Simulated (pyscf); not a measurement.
**Routes from `[CH3][Al]([OH])[OH]` + `[H][H]`**

Candidate steps break at most two bonds and form at most two. Each was searched with GFN2-xTB (tblite) first. Optimised with ωB97X-D3(BJ)/def2-SVP in PySCF. Energies: ωB97M-D3(BJ)/def2-TZVP, eV, from the separated reactants, singlet surface; ΔG‡ with ideal gas, 1 atm, RRHO with modes under 100 cm⁻¹ raised to 100, one conformer, R ln 2 for chiral ones without a mode under 150 cm⁻¹.

```json
[
 {"products": "H₃C–AlH–OH + H₂O", "type": "four-centre exchange", "ΔE‡": "1.04", "ΔE": "+1.26", "ΔG‡ 298 K": "–", "ΔG‡ 900 K": "–", "ν‡ (cm⁻¹)": "1240i"},
 {"products": "H₃C–Al(OH)–OH + H₂", "type": "four-centre exchange", "ΔE‡": "2.92", "ΔE": "0.00", "ΔG‡ 298 K": "3.14", "ΔG‡ 900 K": "3.82", "ν‡ (cm⁻¹)": "2617i"}
]
```

A dash marks a saddle under its separated products, where this table gives no free-energy barrier. Row 2: The hydrogen of an O–H group changes places with one of H₂, so the products equal the reactants. Row 1: On the product side the descent ends in an adduct with a Al–O contact, 0.92 eV under the separated species and 0.67 eV under the saddle at ωB97X-D3(BJ)/def2-TZVP. 

Candidates for which no direct saddle was found, with how the search ended (this doesn't prove that none exists):
- HO–AlH–OH + CH₄: search ended without exactly one imaginary mode

Plain bond fissions and candidates not yet searched are not listed, and one of them may be faster. Each barrier is that of the saddle found; lower ones may exist.
